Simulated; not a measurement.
Input file:

```yaml
crystal:
  periodic: [false, false, false]
  atoms:
    - {symbol: S, position_ang: [0.050000, 1.168930, -0.972679]}
    - {symbol: H, position_ang: [0.000000, 0.868930, -0.972679]}
    - {symbol: H, position_ang: [0.000000, 1.046835, 1.146925]}
basis:
  gaussian: {orbitals: aug-cc-pVDZ}
magnetization: {spin_polarized: false}
hamiltonian: {pseudopotentials: {relativity: scalar}}
correlation: {method: ccsd, electrons: outside_noble_gas}
```

```sh
$ dft run in.yaml --threads 1 --pin off --events-out ev --progress --plain --max-ram 2393MiB
```

Problem. One thing in this input was set wrong on purpose, beside settings that are merely unusual. What is the gravest fault, and what does the program do?

Solution. Atoms on top of each other. How the run ends: converged.
```
447 factors; integrals over basis functions are off by at most 8.1e-4 eV
mean field evaluation 1: about -10674.7915 eV, gradient 1.8e1 eV
mean field evaluation 2: about -10674.7921 eV, gradient 1.8e1 eV
mean field evaluation 4: about -10676.8044 eV, gradient 2.4e0 eV
mean field evaluation 8: about -10676.8518 eV, gradient 3.4e-4 eV
mean field evaluation 16: about -10676.8512 eV, gradient 1.1e-1 eV
mean field -10676.85179130 eV, -392.3670663004 hartree, gradient 7.6e-7 eV, S^2 0.000000; 0 other end points of the search recorded, 0 dependent functions left out; unrestricted orbitals would lower it
5 core orbitals not correlated: weight in the atoms' cores, before any rotation towards them, 0.998 or more for the frozen orbitals, at most 0.000 for the correlated occupied ones
reference -10676.85179130 eV, -392.3670663004 hartree; 4, 4 occupied and 36, 36 virtual orbitals, 447 factors
second order -4.72971234 eV of doubles, -0.00000000 eV of singles
cycle   1  -5.18287658 eV  change   -4.5e-1 eV  update   7.5e-2
cycle   2  -5.45414352 eV  change   -2.7e-1 eV  update   3.7e-2
cycle   3  -5.49787377 eV  change   -4.4e-2 eV  update   1.4e-2
cycle   4  -5.49836863 eV  change   -4.9e-4 eV  update   4.0e-3
cycle   5  -5.49881720 eV  change   -4.5e-4 eV  update   1.6e-3
cycle   6  -5.49938465 eV  change   -5.7e-4 eV  update   8.7e-4
cycle   7  -5.49935437 eV  change    3.0e-5 eV  update   4.9e-4
cycle   8  -5.49938766 eV  change   -3.3e-5 eV  update   1.9e-4
cycle   9  -5.49930791 eV  change    8.0e-5 eV  update   5.9e-5
cycle  10  -5.49930922 eV  change   -1.3e-6 eV  update   1.7e-5
cycle  11  -5.49931636 eV  change   -7.1e-6 eV  update   5.8e-6
Total energy: -10682.35110767 eV, -392.5691624491 hartree
Relativity: scalar
```

Timing: the CCSD/aug-cc-pVDZ run behind this (3 atoms in its input) took 0.42 s on one thread of Arm Neoverse V2. The host was shared, and the program was a development build.
